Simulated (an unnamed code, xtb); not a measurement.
C3H5FO: 10 structures ranked

10 gas-phase structures of C3H5FO, from a drawn sample of its isomers (lower ones may exist). Each was relaxed with GFN2-xTB; where two conformers were screened, the lower at r2SCAN-D4/def2-SVP is listed:

A. `FC[C@@H]1CO1`, a singlet
B. `CO/C=C/F`, a singlet
C. `O[C@@H]1C[C@@H]1F`, a singlet
D. `CO/C=C\F`, a singlet
E. `F[C@@H]1CCO1`, a singlet
F. `C[C@]1(F)CO1`, a singlet
G. `C[C@H](F)C=O`, a singlet
H. `CCC(=O)F`, a singlet
I. `FC1COC1`, a singlet
J. `O=CCCF`, a singlet

Problem. Estimate their order in r2SCAN-D4/def2-SVP energy at these geometries, lowest first.

Solution. Calculated order at r2SCAN-D4/def2-SVP: H (0.0), G (24.8), J (26.1), F (35.9), E (36.5), C (46.7), D (47.2), B (47.5), I (47.6), A (50.0) kcal/mol. Less than 1 kcal/mol parts F and E; C and D; D and B; B and I, so the order within those pairs means little.

Energies above the lowest of each column, in kcal/mol; the last columns are at B3LYP/def2-SVP geometries and were run for some of them only (a dash: not run or not comparable):

```csv
structure,GFN2-xTB,HF/STO-3G,r2SCAN-D4/def2-SVP,B3LYP/def2-SVP,CCSD(T)/def2-SVP + ΔMP2/def2-TZVPP
H,0.0,0.0,0.0,0.0,0.0
G,18.5,17.7,24.8,22.5,21.0
J,17.9,18.7,26.1,23.6,22.2
F,14.9,17.6,35.9,–,–
E,15.5,4.4,36.5,–,–
C,24.1,35.3,46.7,–,–
D,26.1,33.4,47.2,–,–
B,24.2,33.3,47.5,–,–
I,21.2,10.1,47.6,–,–
A,21.5,27.6,50.0,–,–
```

Every level run on H puts it lowest or level with the lowest. Some further structures that were screened fall inside this span and aren't listed. Flexible structures stand in one conformer each, not always the lowest. Frequencies (B3LYP/def2-SVP) were run for G, H, J alone. ΔMP2 is the change of the MP2 energy from the smaller to the larger basis.

Over these structures GFN2-xTB departs from r2SCAN-D4/def2-SVP by 7.8 kcal/mol on average once a common shift is removed. The r2SCAN-D4/def2-SVP energy: about 2 s on a shared host. (unnamed code, xtb 6.7.1.)

Hardware for the timed runs behind this: 2 threads of Intel Xeon. The machines were shared, and the unnamed code was a development build.
